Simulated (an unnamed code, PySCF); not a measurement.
Wanted: the gas-phase enthalpy of formation of Cc1cccs1 at 298 K. Reaction (SMILES): Cc1cccs1 + 5 C (CH4) + S (H2S) → 2 C=C (C2H4) + 2 CC (C2H6) + 2 CS (CH4S); bond separation energy.

Each molecule is optimised on its own at B3LYP-D3(BJ)/def2-TZVP (unnamed code). Correlated levels leave the core frozen unless marked. UHF or UKS for open shells. Spin-orbit coupling is left out. No relativistic terms. Basis-set limits of correlation are two-point, X^-3; Hartree-Fock from the larger set. [CCSD(T)-MP2]/basis is that difference in the basis named. Unstable Hartree-Fock reference: Cc1cccs1. Thermal terms are rigid-rotor harmonic-oscillator values from B3LYP-D3(BJ) frequencies (unnamed code or PySCF) at 298.15 K and 1 atm. 1 Eh = 627.5095 kcal/mol. PBE is always shown; the other two functionals were drawn at random. The atomisation route leaves out scalar relativity and anharmonic zero-point terms, the atoms' spin-orbit terms, and in the frozen-core level the core correlation. Atomic data: G2/97 table in ASE.

Tabulated enthalpies of formation of the partners: C (CH4) -17.8 kcal/mol, ATcT 1.112; C=C (C2H4) 12.6 kcal/mol, ATcT 1.112; CC (C2H6) -20.0 kcal/mol, ATcT 1.112; CS (CH4S) -5.5 kcal/mol, G2/97 table; S (H2S) -4.9 kcal/mol, G2/97 table. G2/97 and CRC values are older and not checked against later work.

```tsv
level	computed ΔH of the reaction (kcal/mol)	ΔHf by atomisation and measured atoms (kcal/mol)
PBE/def2-TZVPD (unnamed code)	50.8	-16.9
PBE0-D4/def2-TZVPD (unnamed code + dftd4)	50.5	0.4
wB97X-V/def2-TZVPD (unnamed code)	45.8	19.9
RI-MP2/CBS(cc-pV(T+d)Z,cc-pV(Q+d)Z)+[CCSD(T)-MP2]/cc-pV(T+d)Z (unnamed code)	47.5	22.4
```

Problem. Derive ΔHf from the reaction at each level, and compare how far the levels part by the two routes.

Solution. 
The partners sum to 68.1 kcal/mol (products minus other reactants), so ΔHf = (68.1 - ΔH):
- PBE/def2-TZVPD: 17.3; errors -2.7 by the reaction, -36.9 by atomisation
- PBE0-D4/def2-TZVPD: 17.6; errors -2.4 by the reaction, -19.6 by atomisation
- wB97X-V/def2-TZVPD: 22.3; errors +2.3 by the reaction, -0.1 by atomisation
- RI-MP2/CBS(cc-pV(T+d)Z,cc-pV(Q+d)Z)+[CCSD(T)-MP2]/cc-pV(T+d)Z: 20.6; errors +0.6 by the reaction, +2.4 by atomisation
All levels span 5.0 kcal/mol by the reaction and 39.3 by atomisation; without PBE they span 4.7 and 22.0. The errors are against the measured 20.0 kcal/mol (CRC Handbook).
